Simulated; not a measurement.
# How the smallest direct gap on the k points sampled of cubic perovskite BaSnO3 moves with the method

No measured gap is used here.

| level (code) | value (eV) | cell (Å³/atom) |
|---|---|---|
| LDA+SOC | ? | 13.95 |
| PBE+SOC | 1.44 | 13.95 |
| PBEsol-D3(BJ) | 1.58 | 13.74 |
| r²SCAN+SOC | 2.14 | 13.95 |
| r²SCAN+rVV10 | 2.15 | 13.97 |
| dielectric-dependent PBE hybrid | ? | 13.95 |
| Hartree–Fock | 12.06 | 13.95 |

### Question
Complete the blanks.

### Answer

- LDA+SOC, value (eV): 1.27
- dielectric-dependent PBE hybrid, value (eV): 3.40

At these levels the smallest gap is indirect and lower: LDA+SOC 0.83, PBE+SOC 1.01, PBEsol-D3(BJ) 1.10, r²SCAN+SOC 1.71, r²SCAN+rVV10 1.68, dielectric-dependent PBE hybrid 2.96, Hartree–Fock 11.53 eV. Computed values are for a static lattice. Spin–orbit coupling is included only where a level's name says +SOC; with heavier elements it mostly lowers gaps and can invert bands.  Values are at the measured cell; PBEsol-D3(BJ) at the level's own equilibrium cell; r²SCAN+rVV10 at the level's own equilibrium cell. Cutoffs and k meshes differ between the levels. The program's density-functional and Hartree–Fock values are scalar-relativistic unless marked +SOC, with PAW data made under PBE.
